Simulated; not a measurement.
Input file:

```yaml
crystal:
  periodic: [false, false, false]
  atoms:
    - { symbol: Si, position_ang: [0.06359, -0.041038, -0.010304] }
    - { symbol: O, position_ang: [-0.155243, 0.214094, 1.876539] }
    - { symbol: H, position_ang: [-1.083248, 0.190773, 2.209076] }
    - { symbol: H, position_ang: [1.355514, 0.561956, -0.458922] }
    - { symbol: H, position_ang: [-1.011162, 1.01085, -0.227333] }
    - { symbol: H, position_ang: [-0.423902, -1.192576, -0.851534] }
    - { symbol: Si, position_ang: [1.432859, -2.237276, 1.043754] }
    - { symbol: H, position_ang: [0.54921, -3.464437, 0.955539] }
    - { symbol: H, position_ang: [2.27835, -2.252081, -0.211806] }
    - { symbol: H, position_ang: [2.404878, -2.502816, 2.17998] }
    - { symbol: H, position_ang: [0.376755, -0.736348, 1.976611] }
basis:
  gaussian: { orbitals: def2-SVP }
hamiltonian:
  xc: pbe
md:
  timestep: 0.5
  n_steps: 200
  ensemble: nve
  temperature: 300.0
  initial_velocities: maxwell_boltzmann
  seed: 6170
```

Run as:

```bash
$ dft run input.yaml --threads 2 --pin off --max-ram 3072MiB --backend cpu --events-out ev --progress --plain --runs-dir out
```

Hardware: 2 threads of Intel(R) Xeon(R) Platinum 8259CL CPU @ 2.50GHz (Skylake/Cascade Lake), with other jobs on the host.

Question: Roughly how long does this run take, and how much memory?

Answer: 4.5 min, with a peak of 0.14 GiB, for 201 ionic steps.
